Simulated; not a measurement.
How the cohesive energy of chalcopyrite AgAlSe₂ moves with the method

No measured value is used here.

```
level (code)     value (eV/atom)  cell (Å³/atom)
---------------  ---------------  --------------
LDA                4.25           23.29
PBE                3.42           25.27
PBEsol                ?           24.05
r²SCAN             3.62           24.61
HSE06              3.42           24.81
```

Question: Complete the blanks.

Answer: 
- PBEsol, value (eV/atom): 3.80

Each level is taken at its own relaxed cell. Cutoffs and k meshes differ between the levels. The program's density-functional and Hartree–Fock values are scalar-relativistic unless marked +SOC, with PAW data made under PBE.
